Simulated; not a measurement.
Results of r²SCAN-D4 (plane waves, PAW) for rock-salt TiN.

The run printed, among other lines:

```
Crystal: 2 atoms, lattice volume = 18.787 Å³
Basis set: ecut = 560 eV, 537 PW (Γ), exchange–correlation on 72×72×72 points (27 copies of the dense FFT grid, shifted against one another)
Bands: 13, of which v1, the nominal top of the filled ones, is band 9 counted from 1 (8 counted from 0)
Symmetry: 48 space group operations
Space group: Fm-3m (ITA 225), of the structure as read, at distance tolerance 2.7e-5 Å
k-points: 328 of 10648
Functional: x = r2scan, c = r2scan; τ floored in thin density (d = 2e-4 eV/Å³)
SCF iter   1: F=—  HF=-2893.252081 eV  |F-HF|=—  |Δ(HF+E_count)|=         —  Δρ=1.92e-2  dr2=7.43e-2  dr2_τ=1.41e-1
SCF iter   2: F=—  HF=-2893.335272 eV  |F-HF|=—  |Δ(HF+E_count)|=   8.32e-2  Δρ=6.84e-3  dr2=4.73e-3  dr2_τ=1.54e-3
  ...
SCF iter   8: F=—  HF=-2893.336701 eV  |F-HF|=—  |Δ(HF+E_count)|=   1.05e-8  Δρ=1.46e-6  dr2=4.26e-10  dr2_τ=1.64e-11
SCF iter   9: F=-2893.336701 eV  HF=-2893.336701 eV  |F-HF|=0.00e0  |Δ(HF+E_count)|=  1.73e-11  Δρ=8.22e-8  dr2=6.94e-13  dr2_τ=2.80e-13
SCF 1 converged in 9 iterations: F = -2893.336701 eV  dr2 = 6.94e-13
SCF converged after 9 iterations
Free energy (F): -2893.336701 eV
Internal energy: -2893.329700 eV  (E = F + TS)
E sigma→0 (E₀):  -2893.333200 eV
Fermi energy:    17.590427 eV
--- Forces (eV/Å), atoms counted from 1 ---
  atom   1  Ti    -0.00000000     0.00000000     0.00000000
  atom   2  N      0.00000000    -0.00000000     0.00000000
--- Stress (GPa, compression-positive) ---
       -0.000214       0.000000       0.000000
        0.000000      -0.000214      -0.000000
       -0.000000       0.000000      -0.000214
  P = ⅓ Tr σ = -0.0002 GPa (-0.002 kbar)
```

### Question
Write an input file that could have produced this run (the log leaves some choices open).

### Answer
Several could match; the one computed here: 
Input:
```yaml
crystal:
  lattice:
    - [0.0, 2.1099781652, 2.1099781652]
    - [2.1099781652, 0.0, 2.1099781652]
    - [2.1099781652, 2.1099781652, 0.0]
  atoms:
    - { symbol: Ti, position: [0.0, 0.0, 0.0] }
    - { symbol: N, position: [0.5, 0.5, 0.5] }
basis:
  ecutwfc: 560
  ecutrho_ratio: 4
  xc_grid: 3
kpoints:
  mp_grid: { grid: [22, 22, 22] }
hamiltonian:
  xc: r2scan
  dispersion: d4
  pseudopotentials: { kind: paw }
scf:
  occupations: { method: fermi_dirac, width: 0.05 }
  convergence: { dr2_threshold: 0.0000000002 }
output:
  forces: true
  stress: true
  eigenvalues: true
```

The PAW data were made under PBE.

Cost on a shared machine: roughly 14 core-seconds.

The program is a code for electronic structure.
